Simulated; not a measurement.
Input:

Input:
```yaml
crystal:
  periodic: [false, false, false]
  atoms:
    - {symbol: C, position_ang: [-0.00009993, -0.00095442, 0.31517980]}
    - {symbol: C, position_ang: [-0.01085219, -0.76561157, -0.93063144]}
    - {symbol: C, position_ang: [0.01144086, 0.77123367, -0.92597056]}
    - {symbol: C, position_ang: [-0.00051703, -0.00493794, 1.63067274]}
    - {symbol: H, position_ang: [-0.92882004, -1.25538122, -1.23503907]}
    - {symbol: H, position_ang: [0.89268877, -1.28180502, -1.23454154]}
    - {symbol: H, position_ang: [0.92960062, 1.26283615, -1.22682425]}
    - {symbol: H, position_ang: [-0.89190819, 1.28925995, -1.22732177]}
    - {symbol: H, position_ang: [-0.01412041, -0.93212254, 2.19130493]}
    - {symbol: H, position_ang: [0.01272905, 0.91883428, 2.19691844]}
basis:
  gaussian:
    orbitals: def2-TZVPD
hamiltonian:
  xc: {name: HSE06}
output: {forces: true}
```

Q: Predict the final energy.

A: -155.81552 Eh (HSE06/def2-TZVPD). The basis has 202 functions.
